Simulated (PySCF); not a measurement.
Simulated S 2p region for `C[S+](C)(=O)C`, binding energy against the vacuum level.

Every computed line was given a Gaussian of 0.7 eV full width at half maximum and an area set by the number of equivalent atoms (split 2:1 within a doublet); the highest printed point is 100. Computed, not measured: delta-SCF UKS SCAN, pcX-2 on the ionised atom, pcseg-1 elsewhere, spin-free X2C (PySCF).

binding energy (eV), intensity and a bar:
```
    178.4          0 
    178.5          1 
    178.6          3 #
    178.7          7 ##
    178.8         15 ####
    178.9         27 ########
    179.0         44 #############
    179.1         64 ###################
    179.2         83 #########################
    179.3         97 #############################
    179.4        100 ##############################
    179.5         92 ############################
    179.6         76 #######################
    179.7         57 #################
    179.8         38 ###########
    179.9         25 #######
    180.0         18 #####
    180.1         17 #####
    180.2         22 ######
    180.3         30 #########
    180.4         39 ############
    180.5         47 ##############
    180.6         50 ###############
    180.7         48 ##############
    180.8         41 ############
    180.9         31 #########
    181.0         21 ######
    181.1         13 ####
    181.2          7 ##
    181.3          3 #
    181.4          1 
    181.5          1 
    181.6          0
```

Question: How many maxima does the curve show, and how many computed lines lie under it?

Answer: The curve has 2 maxima (at 179.4 and 180.6 eV). Under it lie 2 lines from 1 inequivalent sulfur site, drawn as a 2p3/2, 2p1/2 pair.

Question: Decompose the envelope and assign each component. Numbering: `[CH3:1][S+:2]([CH3:3])([CH3:4])=[O:5]`.

Answer: 
| position (eV) | relative area | line | atoms | environment |
| --- | --- | --- | --- | --- |
| 179.38 | 0.67 | S 2p3/2 | S2 | sulfur bonded to 3 C and O |
| 180.61 | 0.33 | S 2p1/2 | S2 | sulfur bonded to 3 C and O |

Question: What are the centre and the root-mean-square width of the whole band?

Answer: The area-weighted mean of the lines is 179.79 eV. Their own spread about it is 0.58 eV (rms) and each Gaussian has σ = 0.7/2.355 = 0.30 eV; the variances add, which gives 0.65 eV.

Shake-up satellites, vibrational structure and lifetime widths aren't simulated. For 2p shells one spin-free hole was relaxed; a mean-field spin–orbit operator and the ground-state splitting of the three 2p orbitals were then diagonalised within the shell. The shell's mean is (2 × 2p3/2 + 2p1/2)/3, and the degeneracies 2j + 1 give areas of 2:1. 2p1/2 minus 2p3/2 (ligand field included): S 1.23 eV. The species carries charge +1, so core ionisation leaves charge +2. Geometry: PBE0-D3(BJ)/def2-SVP; no solvent, vibrations or thermal averaging.

The run took 22 s wall on one thread, x86-64 server, shared host.
